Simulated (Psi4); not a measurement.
**C2F3N (cyanotrifluoromethane) at CCSD(T)/cc-pVDZ**

What is the energy change on altering one bond length of C2F3N (cyanotrifluoromethane) at CCSD(T)/cc-pVDZ? 

The results are computed with Psi4 1.11.

**1. The structure to begin with**

C2F3N: 6 atoms, total charge 0, spin state singlet. SMILES: `N#CC(F)(F)F`. The coordinates come from a PBE0-D4/def2-TZVP relaxation.

Bond lengths: N1–C2 1.146 Å, C2–C3 1.481 Å, C3–F4 1.326 Å, C3–F5 1.326 Å, C3–F6 1.326 Å. Angles: N1–C2–C3 180.0°, C2–C3–F4 110.1°, C2–C3–F5 110.1°, C2–C3–F6 110.1°, F4–C3–F5 108.8°, F4–C3–F6 108.8°, F5–C3–F6 108.8°.

**2. A single-point energy at CCSD(T)/cc-pVDZ**

run.py

```python
import numpy as np
from ase.calculators.psi4 import Psi4
from ase import Atoms

mol = Atoms(['N', 'C', 'C', 'F', 'F', 'F'], positions=[
    [1.022100, -1.705100, 0.893500],
    [0.486200, -0.810600, 0.417800],
    [-0.206400, 0.345600, -0.197200],
    [-1.316000, -0.055800, -0.802300],
    [0.581500, 0.927000, -1.091500],
    [-0.525200, 1.234800, 0.733600],
])
calc = Psi4(atoms=mol, method='ccsd(t)', basis='cc-pVDZ', memory='1600MB', num_threads=1, charge=0, multiplicity=1, label='c2f3n', reference='rhf')
calc.psi4.set_options({'puream': True, 'e_convergence': 1e-09, 'd_convergence': 1e-08, 'scf_type': 'pk', 'num_frozen_docc': 6})
mol.calc = calc

print(f'energy: {mol.get_potential_energy():.6f} eV')
```

Command:

```
$ python run.py
```

c2f3n.dat:

```text
[...]
  Running in c1 symmetry.
[...]
  Nuclear repulsion =  232.270648827243065
[...]
  Multiplicity = 1
[...]
  Nalpha       = 23
  Nbeta        = 23
[...]
    Number of basis functions: 84
[...]
   @RHF iter   1:  -428.34120997265188   -8.13144e-01   7.36816e-03 DIIS/ADIIS
[...]
   @RHF iter  11:  -428.50300885330205   -3.92220e-12   4.56335e-09 DIIS
[...]
    Orbital Energies [Eh]
    ---------------------
    Doubly Occupied:
       1A    -26.388610     2A    -26.388600     3A    -26.388573
       4A    -15.643417     5A    -11.585242     6A    -11.330112
       7A     -1.789114     8A     -1.688510     9A     -1.688486
      10A     -1.280530    11A     -1.065436    12A     -0.920921
      13A     -0.875159    14A     -0.875152    15A     -0.752688
      16A     -0.752681    17A     -0.705469    18A     -0.705460
      19A     -0.689087    20A     -0.687500    21A     -0.606960
      22A     -0.529039    23A     -0.529038
[...]
  @RHF Final Energy:  -428.50300885330205
   => Energetics <=
    Nuclear Repulsion Energy =            232.2706488272430647
    One-Electron Energy =               -1053.8157504264024737
    Two-Electron Energy =                 393.0420927458573033
    Total Energy =                       -428.5030088533020489
[...]
 Multipole Moments:
 ------------------------------------------------------------------------------------
     Multipole            Electronic (a.u.)      Nuclear  (a.u.)        Total (a.u.)
 ------------------------------------------------------------------------------------
 L = 1.  Multiply by 2.5417464519 to convert [e a0] to [Debye]
 Dipole X            :         -1.2221025            0.9986296           -0.2234728
 Dipole Y            :          2.0399579           -1.6670183            0.3729396
 Dipole Z            :         -1.0851023            0.8866248           -0.1984775
 Magnitude           :                                                    0.4779303
[...]
      * MP2 total energy                      = -429.461901655196129
[...]
      * CCSD total energy                     = -429.472941994887151
[...]
      * CCSD(T) total energy                  = -429.499933300822079
```

Standard output:

```text
energy: -11687.288482 eV
```

Run time: 41 s. Hardware: 1 thread of Intel Xeon Platinum 8488C (Sapphire Rapids), shared host; peak memory 0.49 GiB.

**3. The distorted shape**

c2f3n.py

```python
import psi4

psi4.set_memory('1600 MB')
psi4.set_num_threads(1)
psi4.set_output_file('c2f3n.out', False)

molecule = psi4.geometry("""
0 1
N      0.391786    -2.170216     1.608934
C     -0.144114    -1.275716     1.133234
C     -0.836714    -0.119516     0.518234
F     -1.946314    -0.520916    -0.086866
F      0.581500     0.927000    -1.091500
F     -1.155514     0.769684     1.449034
units angstrom
symmetry c1
no_reorient
no_com
""")

psi4.set_options({
    'puream': True,
    'e_convergence': 1e-09,
    'd_convergence': 1e-08,
    'scf_type': 'pk',
    'num_frozen_docc': 6,
})

e_tot, wfn = psi4.energy("ccsd(t)/cc-pVDZ", return_wfn=True)
print(f'ccsd(t)/cc-pVDZ energy: {e_tot:.10f} Eh')
```

Command:

```
$ python c2f3n.py
```

c2f3n.out:

```text
[...]
  Running in c1 symmetry.
[...]
  Nuclear repulsion =  205.327189441343876
[...]
  Multiplicity = 1
[...]
  Nalpha       = 23
  Nbeta        = 23
[...]
    Number of basis functions: 84
[...]
   @RHF iter   1:  -427.95364540426328   -1.22000e+00   9.48031e-03 DIIS/ADIIS
[...]
   @RHF iter  17:  -428.27503096682312   -6.82121e-12   9.98720e-09 DIIS
[...]
    Orbital Energies [Eh]
    ---------------------
    Doubly Occupied:
       1A    -26.463051     2A    -26.463017     3A    -26.237346
       4A    -15.691653     5A    -11.657107     6A    -11.380776
       7A     -1.816073     8A     -1.745888     9A     -1.440146
      10A     -1.322737    11A     -1.106198    12A     -0.943691
      13A     -0.900777    14A     -0.854426    15A     -0.782315
      16A     -0.768107    17A     -0.757940    18A     -0.652511
      19A     -0.575299    20A     -0.569876    21A     -0.554516
      22A     -0.553935    23A     -0.467829
[...]
  @RHF Final Energy:  -428.27503096682312
   => Energetics <=
    Nuclear Repulsion Energy =            205.3271894413438758
    One-Electron Energy =                -999.7940086345554391
    Two-Electron Energy =                 366.1917882263884394
    Total Energy =                       -428.2750309668231239
[...]
 Multipole Moments:
 ------------------------------------------------------------------------------------
     Multipole            Electronic (a.u.)      Nuclear  (a.u.)        Total (a.u.)
 ------------------------------------------------------------------------------------
 L = 1.  Multiply by 2.5417464519 to convert [e a0] to [Debye]
 Dipole X            :         47.7006730          -48.8029671           -1.1022941
 Dipole Y            :         24.0261984          -24.5305197           -0.5043213
 Dipole Z            :        -43.6201816           44.6114412            0.9912596
 Magnitude           :                                                    1.5658825
[...]
      * MP2 total energy                      = -429.291970053406317
[...]
      * CCSD total energy                     = -429.297403945593373
[...]
      * CCSD(T) total energy                  = -429.344603531723862
```

Standard output:

```text
ccsd(t)/cc-pVDZ energy: -429.3446035317 Eh
```

Run time: 54 s. Hardware: 1 thread of Intel Xeon Platinum 8488C (Sapphire Rapids), shared host; peak memory 0.48 GiB.

**4. What came out**

Level: CCSD(T)/cc-pVDZ, 6 core orbitals frozen.

```
                                                         quantity          value
                                        first shape: total energy  -429.49993 Eh
                 first shape: HOMO energy (Hartree–Fock orbitals)      -14.40 eV
                 first shape: LUMO energy (Hartree–Fock orbitals)        3.87 eV
               first shape: HOMO–LUMO gap (Hartree–Fock orbitals)       18.27 eV
         first shape: correlation energy (6 core orbitals frozen)     -996.9 mEh
                                      first shape: (T) correction     -26.99 mEh
                                       first shape: T1 diagnostic          0.013
                                    distorted shape: total energy  -429.34460 Eh
             distorted shape: HOMO energy (Hartree–Fock orbitals)      -12.73 eV
             distorted shape: LUMO energy (Hartree–Fock orbitals)       -2.27 eV
           distorted shape: HOMO–LUMO gap (Hartree–Fock orbitals)       10.46 eV
     distorted shape: correlation energy (6 core orbitals frozen)    -1069.6 mEh
                                  distorted shape: (T) correction     -47.20 mEh
                                   distorted shape: T1 diagnostic          0.031
energy change with the C3–F5 bond stretched from 1.326 to 2.387 Å       4.227 eV
```

What this shows: One bond (distorted shape) is far stretched, which a spin-restricted single reference describes badly; perturbation theory on it can break down and give far too much correlation. With the C3–F5 bond stretched from 1.326 to 2.387 Å the energy rises by 4.23 eV (97 kcal/mol). The first shape isn't relaxed at this level, so the change isn't measured from a minimum. A restricted reference can't describe the breaking bond well at this length. The triples (first shape) make up 2.7 % of the correlation energy. The T1 diagnostic (distorted shape) of 0.031 is above the customary mark for such species, so a single reference may not serve. The triples (distorted shape) make up 4.4 % of the correlation energy.
